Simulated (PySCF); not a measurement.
Species: sec-butylamine, C₄H₁₁N.
Numbering: `[CH3:1][CH2:2][C@@H:3]([CH3:4])[NH2:5]` (hydrogens: H6, H7, H8 on C1; H9, H10 on C2; H11 on C3; H12, H13, H14 on C4; H15, H16 on N5)

Torsions of this conformer, `[CH3:1][CH2:2][C@@H:3]([CH3:4])[NH2:5]`: C1–C2–C3–C4 62°, H–N5–C3–C2 178°, H–N5–C3–C2 61°.

The closed-shell ground state was solved at several levels (PySCF, density fitting, gas phase, non-relativistic). Isolated species at its PBE0-D3(BJ)/def2-SVP geometry (one conformer only).

| level | basis functions | total energy (Eh) | HOMO (eV) | LUMO (eV) | gap (eV) | dipole (D) |
| --- | --- | --- | --- | --- | --- | --- |
| B3LYP/pcJ-1 | 245 | -213.8236 | -6.48 | 1.09 | 7.57 | 1.29 |
| B3LYP/def2-SVPD | 188 | -213.6679 | -6.67 | 0.43 | 7.10 | 1.22 |
| PBE0/pcSseg-1 | 140 | -213.5115 | -6.75 | 1.38 | 8.13 | 1.29 |
| CAM-B3LYP/def2-SVPD | 188 | -213.5372 | -8.35 | 1.41 | 9.76 | 1.26 |
| PBE0/def2-SVPD | 188 | -213.4027 | -6.88 | 0.75 | 7.63 | 1.22 |
| PBE0/def2-SVP | 125 | -213.3857 | -6.57 | 1.69 | 8.26 | 1.23 |
| PBE0/6-31G* | 92 | -213.5303 | -6.47 | 2.52 | 8.99 | 1.29 |

(1) What might BHandHLYP/def2-SVPD (188 basis functions) give for the same quantities?

(2) Over all these levels, which gives the widest orbital gap and which the narrowest?

(3) How much does the basis alone move the frontier levels among the 4 PBE0 rows?

(4) In the def2-SVPD basis, how does the gap go with the fixed share of exact exchange?

(5) How far do the dipole and the HOMO energy spread over the levels?

Results:

(1) Total energy -213.5195 Eh, HOMO -8.31 eV, LUMO 1.26 eV, gap 9.57 eV, dipole 1.26 D.

(2) CAM-B3LYP/def2-SVPD (range-separated hybrid) has the widest, 9.76 eV, and B3LYP/def2-SVPD (global hybrid, 20 % exact exchange) the narrowest, 7.10 eV. The two share the basis. From the narrowest to the widest the HOMO moves by -1.68 eV and the LUMO by +0.98 eV.

(3) The HOMO by 0.41 eV and the LUMO by 1.77 eV. By rising basis size (HOMO, LUMO in eV): 6-31G* -6.47, 2.52; def2-SVP -6.57, 1.69; pcSseg-1 -6.75, 1.38; def2-SVPD -6.88, 0.75.

(4) B3LYP (20 %) 7.10 eV; PBE0 (25 %) 7.63 eV; BHandHLYP (50 %) 9.57 eV. Each rise in the share widens the gap here.

(5) The dipole runs from 1.22 to 1.29 D (mean 1.26 D) and the HOMO from -8.35 to -6.47 eV.

Time and hardware: 8 timed runs behind this (inputs of 16 atoms) took 12 to 87 s of wall time each (median 58 s), on one thread (processor not recorded). For example: PBE0/pcSseg-1 NMR shielding, 12 s; TDDFT PBE0/6-31G*, 18 s; B3LYP/pcJ-1 indirect spin-spin coupling, 42 s; TDDFT PBE0/def2-SVPD, 73 s; TDDFT BHandHLYP/def2-SVPD, 76 s; TDDFT CAM-B3LYP/def2-SVPD, 87 s. This isn't a like-for-like benchmark.
